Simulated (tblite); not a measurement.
HLi, charge -1, doublet, at the geometry of the source list (GFN-xTB shapes and energies of metal compounds can be far from the true ones) (a state made from the parent by changing its charge; the spin is typed, not shown lowest); GFN1-xTB with ALPB(water) in tblite.

Here is a job for tblite.
```
$ tblite run mol.xyz --method gfn1 --charge -1 --spin 1 --alpb water --json tblite.json --no-restart

# file mol.xyz
2

Li     0.38270000     0.11610000    -0.55960000
H     -0.38270000    -0.11610000     0.55960000
```

What the program printed (banner, timings and long lists left out):

```
xTB calculator
 | screened Coulomb repulsion
 | Coulomb electrostatics
 |  * isotropic Klopman-Ohno-Mataga-Nishimoto electrostatics
 |  * onsite third-order electrostatics
 | DFT-D3(BJ) dispersion correction
 | Interactions (3)
 | [1] alpb/gbsa reaction field model
 | [2] cds contribution to solvation
 | [3] empirical free energy shift and standard state/solvent correction

halogen bonding energy    0.0000000000000E+00 Eh
repulsion energy          7.1451878857302E-03 Eh
dispersion energy        -8.1812742577222E-05 Eh
interaction energy       -3.3328757989334E-02 Eh
number of electrons       3.0000000000000E+00 e
integral cutoff           4.0000000000000E+01 bohr

------------------------------------------------------------
  cycle        total energy    energy error   density error
------------------------------------------------------------
      1     -1.140943504222  -1.1146781E+00   4.6015898E-01
      2     -1.140961701639  -1.8197418E-05   2.7379366E-01
      3     -1.140961940779  -2.3913994E-07   3.5700928E-03
      4     -1.140961947374  -6.5945340E-09   4.8102988E-04
      5     -1.140961947782  -4.0853632E-10   9.8069088E-05
      6     -1.140961947800  -1.7823076E-11   1.2811203E-06
------------------------------------------------------------

electronic energy        -1.1146965649538E+00 Eh
total energy             -1.1409619477999E+00 Eh

Post processing:
 | Mayer-Wiberg bond orders

[Info] JSON dump of results written to 'tblite.json'
```
